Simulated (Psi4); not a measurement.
# C3H3F (SMILES C=C[C]F): UBHLYP/aug-cc-pVDZ

What is the energy change on altering one bond length of C3H3F at UBHLYP/aug-cc-pVDZ? 

The results are computed with Psi4 1.11.

2 further runs of the same task are left out: 2 set aside as unsound or not needed.

**1. The structure to begin with**

The species is C3H3F (7 atoms), meant as a triplet with charge 0. SMILES: `C=C[C]F`. The coordinates come from a GFN2-xTB relaxation.

Bond lengths: C1–C2 1.381 Å, C2–C3 1.354 Å, C3–F4 1.321 Å, C1–H5 1.074 Å, C1–H6 1.074 Å, C2–H7 1.081 Å. Angles: C1–C2–C3 125.0°, C2–C3–F4 129.5°, C1–C2–H7 119.1°, C3–C2–H7 115.9°, C2–C1–H5 121.2°, C2–C1–H6 120.2°, H5–C1–H6 118.6°.

**2. Energy and gradient at UBHLYP/aug-cc-pVDZ**

c3h3f.dat reads:

```
memory 1.6 GB

molecule {
  0 3
  C
  C 1 1.380739
  C 2 1.3541 1 125.00874
  F 3 1.321143 2 129.47409 1 -0.01272
  H 1 1.074284 2 121.17147 3 0.03981
  H 1 1.074149 5 118.61656 2 179.97618
  H 2 1.080785 3 115.90548 4 179.97546
  symmetry c1
  no_reorient
  no_com
}

set globals {
  reference uks
  puream true
  e_convergence 1e-09
  d_convergence 1e-08
  scf_type pk
  dft_radial_points 99
  dft_spherical_points 590
  maxiter 200
}

e_tot, wfn = gradient("bhhlyp/aug-cc-pVDZ", return_wfn=True)
oeprop(wfn, "QUADRUPOLE", "WIBERG_LOWDIN_INDICES", "MAYER_INDICES")
```

Launch:

```sh
$ psi4 -n 1 c3h3f.dat c3h3f.out
```

c3h3f.out:

```text
[...]
  Running in c1 symmetry.
[...]
  Nuclear repulsion =  100.667749628895422
[...]
  Multiplicity = 3
[...]
  Nalpha       = 16
  Nbeta        = 14
[...]
    Number of basis functions: 119
[...]
   @UKS iter   1:  -215.48163201425845   -4.84153e-01   5.44794e-03 DIIS/ADIIS
[...]
   @UKS iter  16:  -215.73176257997690   -2.38742e-12   3.90259e-09 DIIS
[...]
   @S^2 Observed:                2.071275587E+00
[...]
    Orbital Energies [Eh]
    ---------------------
    Alpha Occupied:
       1A    -25.380806     2A    -10.713445     3A    -10.622532
       4A    -10.613831     5A     -1.435514     6A     -0.941357
       7A     -0.806750     8A     -0.701909     9A     -0.623237
      10A     -0.603976    11A     -0.575060    12A     -0.533542
      13A     -0.464985    14A     -0.398516    15A     -0.356424
      16A     -0.263611
    Alpha Virtual:
      17A      0.009113    18A      0.027067    19A      0.035951
      20A      0.061223    21A      0.063911    22A      0.075167
      23A      0.076075    24A      0.104666    25A      0.106720
[...]
  @UKS Final Energy:  -215.73176257997690
   => Energetics <=
    Nuclear Repulsion Energy =            100.6677496288954217
    One-Electron Energy =                -493.3206221298951277
    Two-Electron Energy =                 191.2936146395955461
    DFT Exchange-Correlation Energy =     -14.3725047185727508
    Empirical Dispersion Energy =           0.0000000000000000
    VV10 Nonlocal Energy =                  0.0000000000000000
    Total Energy =                       -215.7317625799769019
[...]
  -Total Gradient:
     Atom            X                  Y                   Z
    ------   -----------------  -----------------  -----------------
       1       -0.000012848750     0.000159497414    -0.001211402212
       2        0.000010784919    -0.007457881774     0.009993076562
       3        0.000036173620     0.017194072004    -0.013174798672
       4       -0.000013470157    -0.009803076760     0.001493770552
       5       -0.000012845051     0.003968796892     0.003044655177
       6        0.000024512468    -0.003651457937     0.002584689055
       7       -0.000032317692    -0.000419734857    -0.002723599128
[...]
 Multipole Moments:
 ------------------------------------------------------------------------------------
     Multipole            Electronic (a.u.)      Nuclear  (a.u.)        Total (a.u.)
 ------------------------------------------------------------------------------------
 L = 1.  Multiply by 2.5417464519 to convert [e a0] to [Debye]
 Dipole X            :         -0.0004142            0.0005311            0.0001169
 Dipole Y            :         -4.5055453            4.9966676            0.4911223
 Dipole Z            :          3.2692845           -3.4411736           -0.1718892
 Magnitude           :                                                    0.5203336
 L = 2.  Multiply by 1.3450342976 to convert [e a0^2] to [Debye ang]
 Quadrupole XX       :        -18.6425161            0.0000067          -18.6425094
 Quadrupole XY       :         -0.0152733            0.0163351            0.0010618
[...]
```

Wall time 59 s (1 thread of Intel Xeon Platinum 8488C (Sapphire Rapids), shared host); peak memory 0.73 GiB.

**3. The distorted shape at the same level**

c3h3f.json reads:

```json
{
 "schema_name": "qcschema_input",
 "schema_version": 1,
 "molecule": {
  "schema_name": "qcschema_molecule",
  "schema_version": 2,
  "symbols": ["C", "C", "C", "F", "H", "H", "H"],
  "geometry": [-0.15962895, 1.36551043, -0.74877185, 0.35052152, -0.48834869, 1.01502292, -0.0350771, -2.993672, 0.66498895, -0.93808272, -4.19744644, -1.32712253, -0.92364522, 0.90031655, -2.57118593, 0.26019639, 3.60735489, -0.25157924, 1.11708892, 0.05152716, 2.82948126],
  "molecular_charge": 0,
  "molecular_multiplicity": 3,
  "fix_symmetry": "c1"
 },
 "driver": "gradient",
 "model": {
  "method": "bhhlyp",
  "basis": "aug-cc-pVDZ"
 },
 "keywords": {
  "reference": "uks",
  "puream": true,
  "e_convergence": 1e-09,
  "d_convergence": 1e-08,
  "scf_type": "pk",
  "dft_radial_points": 99,
  "dft_spherical_points": 590,
  "maxiter": 200,
  "scf_properties": ["DIPOLE", "LOWDIN_CHARGES", "MAYER_INDICES"]
 }
}
```

Launch:

```sh
$ psi4 --qcschema c3h3f.json -n 1 --memory 1600MB
```

stdout:

```text
[...]
                   'protocols': {'error_correction': {'default_policy': True, 'policies': None},
                                 'native_files': 'none',
[...]
  Running in c1 symmetry.
[...]
  Nuclear repulsion =  100.081595624819784
[...]
  Multiplicity = 3
[...]
  Nalpha       = 16
  Nbeta        = 14
[...]
    Number of basis functions: 119
[...]
   @UKS iter   1:  -215.47613038452033   -5.24952e-01   5.35973e-03 DIIS/ADIIS
[...]
   @UKS iter  16:  -215.71923209631984   -4.03588e-12   5.45167e-09 DIIS
[...]
   @S^2 Observed:                2.072013240E+00
[...]
    Orbital Energies [Eh]
    ---------------------
    Alpha Occupied:
       1A    -25.381591     2A    -10.714543     3A    -10.629223
       4A    -10.623877     5A     -1.436316     6A     -0.940987
       7A     -0.799650     8A     -0.699444     9A     -0.623254
      10A     -0.604786    11A     -0.575665    12A     -0.517655
      13A     -0.453082    14A     -0.399595    15A     -0.356515
      16A     -0.264370
    Alpha Virtual:
      17A      0.007297    18A      0.026961    19A      0.034832
      20A      0.060897    21A      0.063339    22A      0.074083
      23A      0.075992    24A      0.104170    25A      0.106348
[...]
  @UKS Final Energy:  -215.71923209631984
   => Energetics <=
    Nuclear Repulsion Energy =            100.0815956248197836
    One-Electron Energy =                -492.1745326478475704
    Two-Electron Energy =                 190.7184856976518290
    DFT Exchange-Correlation Energy =     -14.3447807709438830
    Empirical Dispersion Energy =           0.0000000000000000
    VV10 Nonlocal Energy =                  0.0000000000000000
    Total Energy =                       -215.7192320963198426
[...]
 Multipole Moments:
 ------------------------------------------------------------------------------------
     Multipole            Electronic (a.u.)      Nuclear  (a.u.)        Total (a.u.)
 ------------------------------------------------------------------------------------
 L = 1.  Multiply by 2.5417464519 to convert [e a0] to [Debye]
 Dipole X            :         -0.8356997            0.9574723            0.1217726
 Dipole Y            :         -5.6298660            6.0711095            0.4412435
 Dipole Z            :         -0.7067343            0.9050202            0.1982860
 Magnitude           :                                                    0.4988404
[...]
  -Total Gradient:
     Atom            X                  Y                   Z
    ------   -----------------  -----------------  -----------------
       1       -0.013690824302    -0.069167372285    -0.017190039256
       2       -0.001372544286    -0.015361503233     0.000353575722
       3        0.003254562915     0.021243063097     0.002830862936
       4       -0.002867792380    -0.007745885956    -0.005305686360
       5        0.001797346257    -0.002019087154     0.005118881631
       6        0.013534740804     0.071132260275     0.016254910884
       7       -0.000657543095     0.001907224459    -0.002064856595
[...]
```

The result, in JSON:

```text
{
 "driver": "gradient",
 "model": {
  "method": "bhhlyp",
  "basis": "aug-cc-pVDZ"
 },
 "success": true,
 "return_result": [-0.013690824301960806, -0.06916737228483022, -0.017190039256078884, -0.0013725442855214917, -0.015361503232888152, 0.00035357572203051704, 0.0032545629153569455, 0.021243063097253823, 0.0028308629358412968, -0.002867792380424894, -0.007745885956485732, -0.005305686359866224, 0.0017973462566902645, -0.0020190871541939798, 0.005118881630836514, 0.013534740804114227, 0.07113226027485113, 0.01625491088367184, -0.0006575430945958208, 0.0019072244591044549, -0.0020648565954490827],
 "properties": {
  "calcinfo_nbasis": 119,
  "calcinfo_nmo": 119,
  "calcinfo_nalpha": 16,
  "calcinfo_nbeta": 14,
  "calcinfo_natom": 7,
  "nuclear_repulsion_energy": 100.08159562481978,
  "return_energy": -215.71923209631984,
  "return_gradient": [-0.013690824301960806, -0.06916737228483022, -0.017190039256078884, -0.0013725442855214917, -0.015361503232888152, 0.00035357572203051704, 0.0032545629153569455, 0.021243063097253823, 0.0028308629358412968, -0.002867792380424894, -0.007745885956485732, -0.005305686359866224, 0.0017973462566902645, -0.0020190871541939798, 0.005118881630836514, 0.013534740804114227, 0.07113226027485113, 0.01625491088367184, -0.0006575430945958208, 0.0019072244591044549, -0.0020648565954490827],
  "scf_one_electron_energy": -492.17453264784757,
  "scf_two_electron_energy": 190.71848569765183,
  "scf_xc_energy": -14.344780770943883,
  "scf_dipole_moment": [0.12177256807575654, 0.4412435411740798, 0.1982859504281287],
  "scf_total_energy": -215.71923209631984,
  "scf_total_gradient": [-0.013690824301960806, -0.06916737228483022, -0.017190039256078884, -0.0013725442855214917, -0.015361503232888152, 0.00035357572203051704, 0.0032545629153569455, 0.021243063097253823, 0.0028308629358412968, -0.002867792380424894, -0.007745885956485732, -0.005305686359866224, 0.0017973462566902645, -0.0020190871541939798, 0.005118881630836514, 0.013534740804114227, 0.07113226027485113, 0.01625491088367184, -0.0006575430945958208, 0.0019072244591044549, -0.0020648565954490827],
  "scf_iterations": 16
 }
}
```

Wall time 59 s (1 thread of Intel Xeon Platinum 8488C (Sapphire Rapids), shared host); peak memory 0.73 GiB.

**4. Results**

Level: UBHLYP/aug-cc-pVDZ.

```
                                                         quantity          value
                                        first shape: total energy  -215.73176 Eh
                                       first shape: dipole moment         1.32 D
                  first shape: HOMO energy (highest over α and β)       -7.17 eV
                   first shape: LUMO energy (lowest over α and β)       -1.37 eV
                                                first shape: ⟨S²⟩          2.071
                            first shape: largest force on an atom     1.114 eV/Å
                                    distorted shape: total energy  -215.71923 Eh
                                   distorted shape: dipole moment         1.27 D
              distorted shape: HOMO energy (highest over α and β)       -7.19 eV
               distorted shape: LUMO energy (lowest over α and β)       -1.41 eV
                                            distorted shape: ⟨S²⟩          2.072
                        distorted shape: largest force on an atom     3.816 eV/Å
energy change with the C1–H6 bond stretched from 1.074 to 1.235 Å       0.341 eV
```

What this shows: With the C1–H6 bond stretched from 1.074 to 1.235 Å the energy rises by 0.34 eV (7.9 kcal/mol). The first shape isn't relaxed at this level, so the change isn't measured from a minimum. The largest force (first shape) is 1.11 eV/Å: the shape isn't a stationary point for this species at this level.
